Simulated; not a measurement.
## Basis-set limit of TaCH3SF, doublet

```tsv
atom	x (Å)	y (Å)	z (Å)
C	-1.0447	-0.0299	0.6076
Ta	0.6589	0.1760	-0.6470
F	0.7390	-0.6130	-2.3561
S	1.5004	2.1455	-0.3965
H	-1.7163	-0.8484	0.2934
H	-0.5665	-0.3325	1.5692
H	-1.6398	0.8715	0.8163
```

UHF determinant, valence electrons correlated, core potentials past Kr. Energies in eV.

| set | X | functions | Hartree–Fock | MP2 correlation | CCSD(T) correlation | time |
| --- | --- | --- | --- | --- | --- | --- |
| def2-TZVPP | 3 | 202 | -16140.4834 | -20.4768 | -22.0169 | 14 s on 1 × NVIDIA H100 80GB HBM3 with 1 thread of AMD EPYC 7R13 Processor (Zen 3) (shared host) |
| def2-QZVPP | 4 | 355 | -16140.9979 | -22.0455 | -23.4997 | 43 s on 1 × NVIDIA H100 80GB HBM3 with 1 thread of AMD EPYC 7R13 Processor (Zen 3) (shared host) |

Hartree–Fock is taken to follow E(X) = E∞ + A·exp(−7.88·√X), correlation E(X) = E∞ + B·X^−2.97.

Cautions: no spin-orbit coupling; outer-core shells of the metal frozen.

Work out the CCSD(T) energy at the limit, and how far the shortcut misses it that extrapolates MP2 and adds CCSD(T) minus MP2 from the smaller set.

Hartree–Fock: E∞ = E4 + 0.1377·(E4 − E3) = -16141.0688. Correlation: E∞ = E4 + 0.7407·(E4 − E3) = -24.5980 for CCSD(T) and -23.2074 for MP2. The limit is -16165.6668 eV, 1.169 eV below def2-QZVPP. The shortcut gives a correlation energy of -23.2074 + (-1.5401) = -24.7475, 150 meV lower than the direct value.

Past Ne part of the Hartree–Fock step between the two sets comes from the cores, which don't follow the formula, so the 71 meV that it adds to the total can overshoot; that part largely cancels in differences.

The exponents were fitted on light atoms, and def2 sets of heavy atoms don't grow evenly, so the limit is rough here.
